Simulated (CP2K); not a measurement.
# PBE/DZVP-MOLOPT-SR-GTH (core potential) run of C3H8S (2-propanethiol)

What is the energy change on altering one bond length of C3H8S (2-propanethiol) at PBE/DZVP-MOLOPT-SR-GTH (core potential)? 

The results are computed with CP2K 2026.2.

1 further run of the same task is left out (set aside as unsound or not needed).

## (1) The molecule

C3H8S: 12 atoms, total charge 0, spin state singlet. As SMILES, `CC(C)S`. The shape is that of a PBE0-D4/def2-TZVP optimisation. This is one conformer, not always the lowest.

Bond lengths: C1–C2 1.518 Å, C2–C3 1.518 Å, C2–S4 1.822 Å, C1–H5 1.090 Å, C1–H6 1.094 Å, C1–H7 1.094 Å, C2–H8 1.095 Å, C3–H9 1.095 Å, C3–H10 1.094 Å, C3–H11 1.090 Å, S4–H12 1.344 Å. Some angles: C1–C2–C3 112.3°, C1–C2–S4 111.9°, C3–C2–S4 111.9°, C1–C2–H8 109.0°, C3–C2–H8 109.0°, S4–C2–H8 102.2°, C2–C1–H5 111.4°, C2–C1–H6 110.6°, C2–C1–H7 110.4°, C2–C3–H9 110.4°.

## (2) A single-point energy at PBE/DZVP-MOLOPT-SR-GTH (core potential)

molecule.inp reads:

```
&GLOBAL
   PROJECT_NAME molecule
   RUN_TYPE ENERGY
   PRINT_LEVEL MEDIUM
&END GLOBAL

&FORCE_EVAL
   METHOD QUICKSTEP
   &DFT
      BASIS_SET_FILE_NAME BASIS_MOLOPT
      POTENTIAL_FILE_NAME GTH_POTENTIALS
      &QS
         METHOD GPW
         EPS_DEFAULT 1.0E-10
      &END QS
      &MGRID
         CUTOFF 400
         REL_CUTOFF 50
         NGRIDS 4
      &END MGRID
      &POISSON
         PERIODIC NONE
         POISSON_SOLVER MULTIPOLE
      &END POISSON
      &SCF
         SCF_GUESS ATOMIC
         EPS_SCF 1.0E-06
         MAX_SCF 80
         ADDED_MOS 3
         &DIAGONALIZATION
            ALGORITHM STANDARD
         &END DIAGONALIZATION
         &MIXING
            METHOD DIRECT_P_MIXING
            ALPHA 0.4
         &END MIXING
      &END SCF
      &XC
         &XC_FUNCTIONAL PBE
         &END XC_FUNCTIONAL
      &END XC
      &PRINT
         &MOMENTS
            PERIODIC F
            REFERENCE COM
            MAX_MOMENT 1
         &END MOMENTS
         &MO ON
            ENERGIES T
            OCCUPATION_NUMBERS T
            NDIGITS 6
            &EACH
               QS_SCF 0
            &END EACH
            ADD_LAST NUMERIC
         &END MO
         &HIRSHFELD OFF
         &END HIRSHFELD
      &END PRINT
   &END DFT
   &SUBSYS
      &CELL
         ABC 10.2 10.7 10.3
         PERIODIC NONE
      &END CELL
      &COORD
         C     -0.718200     0.903300    -0.645500
         C      0.229200    -0.261600    -0.424100
         C      0.999400    -0.139100     0.877800
         S     -0.623700    -1.866000    -0.560300
         H     -1.246200     0.810700    -1.595000
         H     -1.464100     0.948900     0.153100
         H     -0.167900     1.849300    -0.642300
         H      0.939900    -0.306500    -1.256300
         H      1.569200     0.795200     0.898300
         H      0.314200    -0.130300     1.730200
         H      1.691000    -0.971700     1.009800
         H     -1.445700    -1.687500     0.488200
      &END COORD
      &TOPOLOGY
         &CENTER_COORDINATES
         &END CENTER_COORDINATES
      &END TOPOLOGY
      &KIND C
         BASIS_SET DZVP-MOLOPT-SR-GTH-q4
         POTENTIAL GTH-PBE-q4
      &END KIND
      &KIND S
         BASIS_SET DZVP-MOLOPT-SR-GTH-q6
         POTENTIAL GTH-PBE-q6
      &END KIND
      &KIND H
         BASIS_SET DZVP-MOLOPT-SR-GTH-q1
         POTENTIAL GTH-PBE-q1
      &END KIND
   &END SUBSYS
&END FORCE_EVAL
```

Launch:

```
$ OMP_NUM_THREADS=1 cp2k.psmp -i molecule.inp > molecule.out 2>&1
```

The log of the run:

```text
CP2K| version string:                                       CP2K version 2026.2
[...]
 GLOBAL| Method name                                                        CP2K
[...]
 GLOBAL| Run type                                                         ENERGY
[...]
 DFT| Spin restricted Kohn-Sham (RKS) calculation                            RKS
 DFT| Multiplicity                                                             1
[...]
 DFT| Charge                                                                   0
[...]
 FUNCTIONAL| PBE:
 QS| Method:                                                                 GPW
[...]
 QS| Density cutoff [a.u.]:                                                200.0
[...]
 QS| Relative density cutoff [a.u.]:                                        25.0
[...]
                             - Atoms:                                         12
[...]
                             - Spherical basis functions:                     92
[...]
 Number of electrons:                                                         26
[...]
     1 P_Mix/Diag. 0.40E+00    1.5     0.91018223       -30.8524458793 -3.09E+01
[...]
    12 DIIS/Diag.  0.93E-06    1.6     0.00000086       -32.0263573183 -1.35E-11
  *** SCF run converged in    12 steps ***
[...]
  Overlap energy of the core charge distribution:               0.00000214863805
  Self energy of the core charge distribution:                -75.46836903186890
  Core Hamiltonian energy:                                     22.09966372463250
  Hartree energy:                                              31.73989174538628
  Exchange-correlation energy:                                -10.39754590505463
  Total energy:                                               -32.02635731826670
[...]
                     Mulliken Population Analysis
 #  Atom  Element  Kind  Atomic population                           Net charge
       1     C        1          4.267039                             -0.267039
       2     C        1          4.128206                             -0.128206
       3     C        1          4.267227                             -0.267227
       4     S        2          5.987508                              0.012492
       5     H        3          0.914037                              0.085963
       6     H        3          0.917820                              0.082180
       7     H        3          0.914431                              0.085569
       8     H        3          0.900091                              0.099909
       9     H        3          0.914616                              0.085384
      10     H        3          0.917724                              0.082276
      11     H        3          0.913996                              0.086004
      12     H        3          0.957306                              0.042694
[...]
  Dipole moment [Debye]
    X=  0.2552473E+00 Y=  0.1303496E+01 Z=  0.6010525E+00  Total=      1.4579154
 ENERGY| Total FORCE_EVAL ( QS ) energy [hartree]            -32.026357318266705
[...]
```

Wall time 21 s (1 thread of Arm Neoverse V1, shared host); peak memory 0.85 GiB.

## (3) The distorted shape at the same level

molecule.xyz reads:

```xyz
12

C     -1.073524     0.925748    -0.229430
C     -0.126124    -0.239152    -0.008030
C      0.644076    -0.116652     1.293870
S     -0.979024    -1.843552    -0.144230
H     -1.601524     0.833148    -1.178930
H     -1.819424     0.971348     0.569170
H     -0.523224     1.871748    -0.226230
H      0.939900    -0.306500    -1.256300
H      1.213876     0.817648     1.314370
H     -0.041124    -0.107852     2.146270
H      1.335676    -0.949252     1.425870
H     -1.801024    -1.665052     0.904270
```

calc.inp reads:

```
&FORCE_EVAL
  METHOD QUICKSTEP
  &DFT
    BASIS_SET_FILE_NAME BASIS_MOLOPT
    POTENTIAL_FILE_NAME GTH_POTENTIALS
    &QS
      METHOD GPW
      EPS_DEFAULT 1.0E-10
    &END
    &MGRID
      CUTOFF 400
      REL_CUTOFF 50
      NGRIDS 4
    &END
    &POISSON
      PERIODIC NONE
      POISSON_SOLVER MULTIPOLE
    &END
    &SCF
      SCF_GUESS ATOMIC
      EPS_SCF 1.0E-06
      MAX_SCF 150
      ADDED_MOS 5
      &DIAGONALIZATION
        ALGORITHM STANDARD
      &END
      &MIXING
        METHOD BROYDEN_MIXING
        ALPHA 0.3
        NBUFFER 8
      &END
    &END
    &XC
      &XC_FUNCTIONAL PBE
      &END
    &END
    &PRINT
      &MOMENTS
        PERIODIC F
        REFERENCE COM
        MAX_MOMENT 1
      &END
      &MO ON
        ENERGIES T
        OCCUPATION_NUMBERS T
        NDIGITS 6
        &EACH
          QS_SCF 0
        &END
        ADD_LAST NUMERIC
      &END
      &HIRSHFELD OFF
      &END
    &END
  &END
  &SUBSYS
    &CELL
      ABC 10.2 10.7 10.4
      PERIODIC NONE
    &END
    &TOPOLOGY
      COORD_FILE_NAME molecule.xyz
      COORD_FILE_FORMAT XYZ
      &CENTER_COORDINATES
      &END
    &END
    &KIND C
      BASIS_SET DZVP-MOLOPT-SR-GTH-q4
      POTENTIAL GTH-PBE-q4
    &END
    &KIND S
      BASIS_SET DZVP-MOLOPT-SR-GTH-q6
      POTENTIAL GTH-PBE-q6
    &END
    &KIND H
      BASIS_SET DZVP-MOLOPT-SR-GTH-q1
      POTENTIAL GTH-PBE-q1
    &END
  &END
&END

&GLOBAL
  PROJECT_NAME calc
  RUN_TYPE ENERGY
  PRINT_LEVEL MEDIUM
&END
```

Launch:

```
$ OMP_NUM_THREADS=1 cp2k.psmp -i calc.inp > calc.out 2>&1
```

The log of the run, shortened:

```text
CP2K| version string:                                       CP2K version 2026.2
[...]
 GLOBAL| Method name                                                        CP2K
[...]
 GLOBAL| Run type                                                         ENERGY
[...]
 DFT| Spin restricted Kohn-Sham (RKS) calculation                            RKS
 DFT| Multiplicity                                                             1
[...]
 DFT| Charge                                                                   0
[...]
 FUNCTIONAL| PBE:
 QS| Method:                                                                 GPW
[...]
 QS| Density cutoff [a.u.]:                                                200.0
[...]
 QS| Relative density cutoff [a.u.]:                                        25.0
[...]
                             - Atoms:                                         12
[...]
                             - Spherical basis functions:                     92
[...]
 Number of electrons:                                                         26
[...]
     1 NoMix/Diag. 0.30E+00    1.5     0.90739915       -30.7563008297 -3.08E+01
[...]
    18 Broy./Diag. 0.30E+00    2.0     0.00000038       -31.9511039530  2.29E-06
  *** SCF run converged in    18 steps ***
[...]
  Overlap energy of the core charge distribution:               0.00000187732962
  Self energy of the core charge distribution:                -75.46836903186890
  Core Hamiltonian energy:                                     21.82683211875342
  Hartree energy:                                              31.97652689073593
  Exchange-correlation energy:                                -10.28609580790716
  Total energy:                                               -31.95110395295710
[...]
                     Mulliken Population Analysis
 #  Atom  Element  Kind  Atomic population                           Net charge
       1     C        1          4.274580                             -0.274580
       2     C        1          4.163186                             -0.163186
       3     C        1          4.274810                             -0.274810
       4     S        2          6.005406                             -0.005406
[...]
  Dipole moment [Debye]
    X=  0.2058609E+00 Y=  0.1338142E+01 Z=  0.6795541E+00  Total=      1.5148585
 ENERGY| Total FORCE_EVAL ( QS ) energy [hartree]            -31.951103952957098
[...]
```

Run time: 35 s. Hardware: 1 thread of Arm Neoverse V1, shared host; peak memory 1.5 GiB.

## (4) Outcome

Level: PBE/DZVP-MOLOPT-SR-GTH (core potential).

| quantity | value |
| --- | --- |
| first shape: total energy | -32.02636 Eh |
| first shape: dipole moment | 1.46 D |
| first shape: HOMO energy | -5.18 eV |
| first shape: LUMO energy | 0.40 eV |
| first shape: HOMO–LUMO gap | 5.58 eV |
| distorted shape: total energy | -31.95110 Eh |
| distorted shape: dipole moment | 1.51 D |
| distorted shape: HOMO energy | -5.17 eV |
| distorted shape: LUMO energy | -0.20 eV |
| distorted shape: HOMO–LUMO gap | 4.97 eV |
| energy change with the C2–H8 bond stretched from 1.095 to 1.643 Å | 2.048 eV |

With the C2–H8 bond stretched from 1.095 to 1.643 Å the energy rises by 2.05 eV (198 kJ/mol). The first shape isn't relaxed at this level, so the change isn't measured from a minimum.
